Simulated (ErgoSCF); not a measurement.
# SiF2 (SMILES F[Si]F) at PBE0/6-31G(d) (spherical functions)

What is the energy difference between two shapes of SiF2 at PBE0/6-31G* (spherical functions)? 

Program for the calculation: ErgoSCF 3.8.

6 further runs of the same task are left out: 2 that didn't finish, 4 set aside as unsound or not needed.

### Step 1. The molecule

SiF2 has 3 atoms, charge 0, and is taken as a singlet. SMILES: `F[Si]F`. Geometry: relaxed at PBE0-D4/def2-TZVP.

Bond lengths: F1–Si2 1.602 Å, Si2–F3 1.602 Å. Angles: F1–Si2–F3 100.6°.

### Step 2. A single-point energy at PBE0/6-31G(d) (spherical functions)

Contents of run.inp:

```
set_nthreads(1)
molecule_inline
F  0.31426145 2.35611053 0.43350317
Si -1.12419807 -0.08768329 -0.62379859
F  0.80993662 -2.26842724 0.19029542
EOF
basis = "6-31Gs"
scf.output_mulliken_pop = 1
scf.use_diagonalization = 1
tmpdir = "."
scf.max_number_of_iterations = 150
run "PBE0"
```

The run is started by

```sh
$ ergo run.inp
```

Standard output:

```text
[...]
INDF Weighted mixed functional:
[...]
INSC Energy   1 =       -265.58777316666
[...]
INDE E_LUMO =         -0.06832782352
[...]
INSC Energy  17 =       -488.92352192561  ( diff     -0.000000000000909 )
[...]
RESC CONVERGED after  17 iterations.
RESC FINAL ENERGY:       -488.92352192561
[...]
INSC SCF: dipole_moment_x [atomic units] =      -0.30212834
INSC SCF: dipole_moment_y [atomic units] =      -0.02355378
INSC SCF: dipole_moment_z [atomic units] =      -0.16764239
[...]
```

Run time: 7.5 s. Hardware: 1 thread of Arm Neoverse V2, shared host; peak memory 0.26 GiB.

### Step 3. The distorted shape at the same level

Contents of job.ego:

```
set_nthreads(1)
molecule_inline
F  0.32967973 2.36698591 0.42074185
Si -1.13705010 -0.11448528 -0.67032365
F  0.81879565 -2.30465140 0.17348253
EOF
scf.output_mulliken_pop = 1
scf.max_number_of_iterations = 150
scf.use_diagonalization = 1
spin_polarization = 0
tmpdir = "."
basis = "6-31Gs"
run "PBE0"
```

The run is started by

```sh
$ ergo < job.ego
```

Standard output:

```text
[...]
INDF Weighted mixed functional:
[...]
INSC Energy   1 =       -265.44419760619
[...]
INDE E_LUMO =         -0.07223470229
[...]
INSC Energy  16 =       -488.92349210516  ( diff     -0.000000000001137 )
[...]
RESC CONVERGED after  16 iterations.
RESC FINAL ENERGY:       -488.92349210516
[...]
INSC SCF: dipole_moment_x [atomic units] =      -0.35690843
INSC SCF: dipole_moment_y [atomic units] =      -0.05067246
INSC SCF: dipole_moment_z [atomic units] =      -0.20402307
[...]
```

It took 7.2 s on 1 thread of Arm Neoverse V2, shared host; peak memory 0.26 GiB.

### Step 4. What came out

Level: PBE0/6-31G* (spherical functions).

```
                              quantity          value
             first shape: total energy  -488.92352 Eh
            first shape: dipole moment         0.88 D
         distorted shape: total energy  -488.92349 Eh
        distorted shape: dipole moment         1.05 D
energy change with the atoms displaced       0.001 eV
```

In words: With the atoms displaced the energy rises by 0.00 eV (0.1 kJ/mol). The first shape isn't relaxed at this level, so the change isn't measured from a minimum. Mulliken charges (distorted shape) run from -0.40 on F1 to +0.80 on Si2; they depend strongly on the basis.
